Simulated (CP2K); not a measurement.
# GFN1-xTB run of BPH6 (SMILES [BH3-][PH3+])

Aim: the energy change on altering one bond length of BPH6 at GFN1-xTB, from 2 runs. 

Program for the calculation: CP2K 2026.2.

3 further runs of the same task are left out: 1 that didn't finish, 2 set aside as unsound or not needed.

## 1. The molecule

The species is BPH6 (8 atoms), meant as a singlet with charge 0. As SMILES, `[BH3-][PH3+]`. Geometry: relaxed at PBE0-D4/def2-TZVP.

Bond lengths: B1–P2 1.910 Å, B1–H3 1.209 Å, B1–H4 1.209 Å, B1–H5 1.209 Å, P2–H6 1.408 Å, P2–H7 1.409 Å, P2–H8 1.408 Å. Some angles: B1–P2–H6 118.0°, B1–P2–H7 118.1°, B1–P2–H8 118.0°, P2–B1–H3 103.8°, P2–B1–H4 103.8°, P2–B1–H5 103.8°, H6–P2–H7 99.7°, H6–P2–H8 99.7°, H7–P2–H8 99.7°, H3–B1–H4 114.5°.

## 2. A single-point energy at GFN1-xTB

Contents of qs.inp:

```
&FORCE_EVAL
    METHOD Quickstep
    &DFT
        CHARGE 0
        MULTIPLICITY 1
        &QS
            METHOD XTB
            EPS_DEFAULT 1.0E-10
            &XTB
                GFN_TYPE 1
                CHECK_ATOMIC_CHARGES F
            &END XTB
        &END QS
        &POISSON
            PERIODIC NONE
            POISSON_SOLVER ANALYTIC
        &END POISSON
        &SCF
            SCF_GUESS ATOMIC
            EPS_SCF 1.0E-06
            MAX_SCF 100
            ADDED_MOS 2
            &DIAGONALIZATION
                ALGORITHM STANDARD
            &END DIAGONALIZATION
            &MIXING
                METHOD BROYDEN_MIXING
                ALPHA 0.3
                NBUFFER 8
            &END MIXING
            &SMEAR ON
                METHOD FERMI_DIRAC
                ELECTRONIC_TEMPERATURE [K] 300
            &END SMEAR
        &END SCF
        &PRINT
            &MOMENTS
                PERIODIC F
                REFERENCE COM
                MAX_MOMENT 1
            &END MOMENTS
            &MO ON
                ENERGIES T
                OCCUPATION_NUMBERS T
                NDIGITS 6
                &EACH
                    QS_SCF 0
                &END EACH
                ADD_LAST NUMERIC
            &END MO
            &HIRSHFELD OFF
            &END HIRSHFELD
        &END PRINT
    &END DFT
    &SUBSYS
        &CELL
            ABC [angstrom] 11.5 10.6 11.3
            PERIODIC NONE
        &END CELL
        &COORD
            B     -0.556100     0.227200    -0.914000
            P      0.433900    -0.181600     0.667700
            H     -1.693400     0.343100    -0.520100
            H     -0.367800    -0.730200    -1.628000
            H     -0.055500     1.254200    -1.309900
            H      0.418800     0.755700     1.718800
            H      1.823100    -0.380300     0.547100
            H      0.089200    -1.345200     1.382600
        &END COORD
        &TOPOLOGY
            &CENTER_COORDINATES
            &END CENTER_COORDINATES
        &END TOPOLOGY
    &END SUBSYS
&END FORCE_EVAL

&GLOBAL
    PROJECT_NAME qs
    RUN_TYPE ENERGY
    PRINT_LEVEL MEDIUM
&END GLOBAL
```

Run with:

```bash
$ OMP_NUM_THREADS=1 cp2k.psmp -i qs.inp -o qs.out
```

What it wrote:

```text
CP2K| version string:                                       CP2K version 2026.2
[...]
 GLOBAL| Method name                                                        CP2K
[...]
 GLOBAL| Run type                                                         ENERGY
[...]
                             - Atoms:                                          8
[...]
                             - Spherical basis functions:                     25
[...]
 Number of electrons:                                                         14
[...]
     1 NoMix/Diag. 0.30E+00    0.0     0.51875080        -7.1735495116 -7.17E+00
[...]
 *** WARNING in qs_mo_occupation.F:754 :: Fermi-Dirac smearing includes ***
 *** the last MO => Add more MOs for proper smearing.                   ***
[...]
    25 Broy./Diag. 0.30E+00    0.0     0.00000059        -7.2250584594  3.97E-06
  *** SCF run converged in    25 steps ***
[...]
  Fermi energy:                                                -0.22503250816302
[...]
 TB_DIPOLE| Moment [Debye]          1.56394686      -0.64582593       2.49890828
 TB_DIPOLE| Derivative [a.u.]       0.00000000       0.00000000       0.00000000
[...]
 ENERGY| Total FORCE_EVAL ( QS ) energy [hartree]             -7.225058459350195
[...]
```

It took 0.36 s on 1 thread of Arm Neoverse V1, shared host.

## 3. The distorted shape at the same level

Contents of calc.inp:

```
&GLOBAL
 PROJECT calc
 RUN_TYPE ENERGY
 PRINT_LEVEL MEDIUM
&END GLOBAL
&FORCE_EVAL
 METHOD QUICKSTEP
 &DFT
  &QS
   METHOD XTB
   EPS_DEFAULT 1.0E-10
   &XTB
    GFN_TYPE 1
    CHECK_ATOMIC_CHARGES F
   &END XTB
  &END QS
  ! no periodic images
  &POISSON
   PERIODIC NONE
   POISSON_SOLVER ANALYTIC
  &END POISSON
  ! self-consistent field
  &SCF
   SCF_GUESS ATOMIC
   EPS_SCF 1.0E-06
   MAX_SCF 100
   ADDED_MOS 2
   &DIAGONALIZATION
    ALGORITHM STANDARD
   &END DIAGONALIZATION
   &MIXING
    METHOD BROYDEN_MIXING
    ALPHA 0.3
    NBUFFER 8
   &END MIXING
   &SMEAR ON
    METHOD FERMI_DIRAC
    ELECTRONIC_TEMPERATURE [K] 300
   &END SMEAR
  &END SCF
  &PRINT
   &MOMENTS
    PERIODIC F
    REFERENCE COM
    MAX_MOMENT 1
   &END MOMENTS
   &MO ON
    ENERGIES T
    OCCUPATION_NUMBERS T
    NDIGITS 6
    &EACH
     QS_SCF 0
    &END EACH
    ADD_LAST NUMERIC
   &END MO
   &HIRSHFELD OFF
   &END HIRSHFELD
  &END PRINT
 &END DFT
 ! atoms, cell and kinds
 &SUBSYS
  &CELL
   ABC 11.5 10.9 11.3
   PERIODIC NONE
  &END CELL
  &COORD
   B     -0.706277    -0.080894    -0.795232
   P      0.283723    -0.489694     0.786468
   H     -1.843577     0.035006    -0.401332
   H     -0.517977    -1.038294    -1.509232
   H     -0.055500     1.254200    -1.309900
   H      0.268623     0.447606     1.837568
   H      1.672923    -0.688394     0.665868
   H     -0.060977    -1.653294     1.501368
  &END COORD
  &TOPOLOGY
   &CENTER_COORDINATES
   &END CENTER_COORDINATES
  &END TOPOLOGY
 &END SUBSYS
&END FORCE_EVAL
```

Run with:

```bash
$ OMP_NUM_THREADS=1 cp2k.psmp -i calc.inp > calc.out 2>&1
```

What it wrote:

```text
CP2K| version string:                                       CP2K version 2026.2
[...]
 GLOBAL| Method name                                                        CP2K
[...]
 GLOBAL| Run type                                                         ENERGY
[...]
                             - Atoms:                                          8
[...]
                             - Spherical basis functions:                     25
[...]
 Number of electrons:                                                         14
[...]
     1 NoMix/Diag. 0.30E+00    0.0     0.69118122        -7.1432694902 -7.14E+00
[...]
 *** WARNING in qs_mo_occupation.F:754 :: Fermi-Dirac smearing includes ***
 *** the last MO => Add more MOs for proper smearing.                   ***
[...]
    35 Broy./Diag. 0.30E+00    0.0     0.00000022        -7.1960538745  5.13E-07
  *** SCF run converged in    35 steps ***
[...]
  Fermi energy:                                                -0.22994614439643
[...]
 TB_DIPOLE| Moment [Debye]          1.37720550      -1.06581603       2.68233310
 TB_DIPOLE| Derivative [a.u.]       0.00000000       0.00000000       0.00000000
[...]
 ENERGY| Total FORCE_EVAL ( QS ) energy [hartree]             -7.196053874479526
[...]
```

Run time: 0.36 s. Hardware: 1 thread of Arm Neoverse V1, shared host.

## 4. Results

At GFN1-xTB:

```
                                                         quantity         value
                                        first shape: total energy   -7.22506 Eh
           first shape: dipole moment (from atomic charges alone)        3.02 D
                                         first shape: HOMO energy     -11.68 eV
                                         first shape: LUMO energy      -5.19 eV
                                       first shape: HOMO–LUMO gap       6.49 eV
                                   first shape: dispersion energy  -4.87 kJ/mol
                                    distorted shape: total energy   -7.19605 Eh
       distorted shape: dipole moment (from atomic charges alone)        3.20 D
                                     distorted shape: HOMO energy     -11.34 eV
                                     distorted shape: LUMO energy      -5.34 eV
                                   distorted shape: HOMO–LUMO gap       6.00 eV
                               distorted shape: dispersion energy  -5.33 kJ/mol
energy change with the B1–H5 bond stretched from 1.209 to 1.572 Å      0.789 eV
```

What this shows: With the B1–H5 bond stretched from 1.209 to 1.572 Å the energy rises by 0.79 eV (18.2 kcal/mol). The first shape isn't relaxed at this level, so the change isn't measured from a minimum. The dipole (first shape) comes from point charges on the atoms alone, without atomic dipoles, so it is partial. The dipole (distorted shape) comes from point charges on the atoms alone, without atomic dipoles, so it is partial.
